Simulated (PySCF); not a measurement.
Run times of cluster calculations

Single jobs in PySCF with density fitting, those on clusters of several parts including the runs of the parts alone, on shared hosts, each launched as `OMP_NUM_THREADS=1 python cluster_run.py task.json out`; times are rough.

```tsv
system (of a reaction: its main species)	parts or species	job	basis functions	threads × CPU	wall time	peak memory (GiB)
iodomethane and chloride	2	vibrations by differences of gradients, PBE0-D3(BJ)/def2-SVPD	106	1 × Arm Neoverse N1	6.3 min	0.47
BHCl2O	4	reaction energy, RI-MP2/def2-TZVPD	178	1 × Arm Neoverse N1	7.4 s	0.4
fluoride and acetonitrile	2	NMR shieldings, PBE0/aug-pcSseg-2, charges and field gradients	277	1 × Arm Neoverse N1	58 s	0.97
LaH2O2F	4	reaction energy, wB97M-D3(BJ)/def2-TZVPD	181	1 × Arm Neoverse N1	34 s	0.62
CH5ClOSi	4	reaction energy, PBE0-D3(BJ)/def2-TZVPD	211	1 × Arm Neoverse N1	22 s	0.61
```

```
system (of a reaction: its main species)  parts or species                                                         job  basis functions        threads × CPU
         hydrogen selenide and phosphine                 2  NMR shieldings, PBE0/pcSseg-2, charges and field gradients              176  1 × Arm Neoverse N1
                                 CH3BrCd                 4                          reaction energy, RI-MP2/def2-TZVPD              161  1 × Arm Neoverse N1
 2,2,2-trifluoroethanol and methanethiol                 2  NMR shieldings, PBE0/pcSseg-1, charges and field gradients              178  1 × Arm Neoverse N1
```

Task: Estimate wall time and peak memory of the jobs in the second table.

Result: hydrogen selenide and phosphine, NMR shieldings: 25 s, 0.72 GiB; CH3BrCd, reaction energy: 8.8 s, 0.46 GiB; 2,2,2-trifluoroethanol and methanethiol, NMR shieldings: 51 s, 0.81 GiB.
